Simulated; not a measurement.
## Scan of [Cl···H···Br], doublet

Starting geometry:

```yaml
atoms:
  - { symbol: Cl, position_ang: [0.0000, 0.0000, -1.6166] }
  - { symbol: H, position_ang: [0.0000, 0.0000, -0.3378] }
  - { symbol: Br, position_ang: [0.0000, 0.0000, 1.9544] }
```

From there atom H2 is moved from one fragment to the other while all else, the fragments' distance too, stays fixed, so the hump isn't the reaction's barrier; atoms are numbered as listed. Energies are in kcal/mol, counted from the starting geometry at the same level. Kohn–Sham curves are unrestricted where that lies lower.

Basis cc-pVDZ. Only valence electrons are correlated (noble-gas cores and the filled d shells of p-block atoms frozen). Prefix R: restricted or restricted open-shell reference; prefix U: unrestricted. No spin–orbit coupling is included, and no scalar relativity.

Unrestricted rows (U, and Kohn–Sham where it breaks symmetry) aren't spin-pure: their determinants' ⟨S²⟩ exceeds S(S+1) by up to 0.15, so they mix in states of higher spin. Coupled cluster chose its determinant by a search with trial CCSD, here up to 0.04 eV above the lowest Hartree–Fock solution of its kind. The reference follows the lowest state, whose symmetry changes along the scan.

Full CI isn't at hand for all of this; UCCSDT(Q) serves as the reference, and is uncertain by the last step of the cluster series or more.

```tsv
distance Cl1-H2 (Å)	B2PLYP
1.189	4.6
1.279	0.0
1.388	2.6
1.497	10.0
1.605	19.3
1.714	25.2
1.823	25.0
1.932	20.8
2.041	15.5
```

Problem. Estimate the UCCSDT(Q) curve in cc-pVDZ from this one, knowing how B2PLYP differs from it in such a basis.

Solution. The computed UCCSDT(Q) values, in kcal/mol from the starting point, and the difference of B2PLYP against them:
```
distance Cl1-H2 (Å)  UCCSDT(Q)  B2PLYP less UCCSDT(Q)
              1.189        4.3                    0.3
              1.279        0.0                    0.0
              1.388        3.2                   -0.6
              1.497       11.3                   -1.3
              1.605       21.4                   -2.1
              1.714       27.8                   -2.6
              1.823       27.4                   -2.4
              1.932       22.5                   -1.7
              2.041       16.0                   -0.5
```

The difference spans 2.9 kcal/mol and is largest, -2.6 kcal/mol, at 1.714 Å.

In so small a basis the reference is far from its limit. A double hybrid takes much of its correlation from a semilocal functional, which needs less basis, so its difference from the reference holds the reference's basis and frozen-core error beside its own.

Run times: 179 timed runs behind this (inputs of 3 atoms; 5 unconverged or failed) lasted 2 to 76 s of wall time each (median 9 s), on one thread of Arm Neoverse V1. Of these: B2PLYP/cc-pVDZ (9 runs), 2.9 to 11 s each; CCSD(T)/cc-pVDZ (18 runs), 7 to 14 s each; CCSDT(Q)/cc-pVDZ (18 runs), 20 to 35 s each. Launch command: `dft run in.yaml --threads 1 --pin off --events-out ev --progress --plain --max-ram 2393MiB`. The times give a sense of scale, and aren't a controlled comparison. The hosts were shared with other jobs. The program was a development build.
